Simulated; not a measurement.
C₄H₈O₂ (`CCC(=O)OC`), relaxed with RKS PBE0-D4/def2-TZVP from a PBE-D4/def2-SVP geometry. The force threshold is 0.005 eV/Å; the program also tests the step.

Charge 0, multiplicity 1.

Start:

```xyz
14

C     0.391    1.962    0.035
C    -0.131    0.982   -1.018
C    -0.521   -0.387   -0.491
O    -1.484   -1.036   -0.852
O     0.367   -0.832    0.440
C     0.091   -2.132    0.971
H    -0.374    2.167    0.811
H     0.665    2.929   -0.432
H     1.287    1.558    0.544
H     0.648    0.811   -1.795
H    -1.020    1.374   -1.550
H     0.069   -2.894    0.165
H    -0.892   -2.150    1.486
H     0.904   -2.351    1.687
```

Problem. How much energy does the relaxation release, and in how many steps? (Estimate.)

Solution. The program gave: 7.05 kJ/mol, in 44 steps, 8 of them rejected.

Problem. Which bonds change most? (An estimate is asked.)

Solution. The program gave: C2–H10 from 1.113 to 1.092 Å; C3–O5 from 1.361 to 1.342 Å; C6–H13 from 1.110 to 1.091 Å; C6–H12 from 1.110 to 1.091 Å.

Problem. Give the relaxed structure. (An estimate is asked.)

Solution. Computed: 
```xyz
14

C     0.219    2.030    0.013
C     0.035    0.921   -1.020
C    -0.474   -0.334   -0.371
O    -1.629   -0.662   -0.302
O     0.526   -1.045    0.171
C     0.127   -2.222    0.864
H    -0.724    2.250    0.518
H     0.566    2.945   -0.469
H     0.954    1.744    0.767
H     0.985    0.710   -1.516
H    -0.696    1.218   -1.772
H    -0.384   -2.911    0.189
H    -0.547   -1.975    1.686
H     1.043   -2.670    1.243
```

Wall time of a run on this molecule (14 atoms): PBE0-D4/def2-TZVP relaxation, 85 s. It ran on one NVIDIA H100 GPU, with 2 threads of AMD EPYC 7R13. The host and GPU were shared, so the time is rough. The program was a development build.
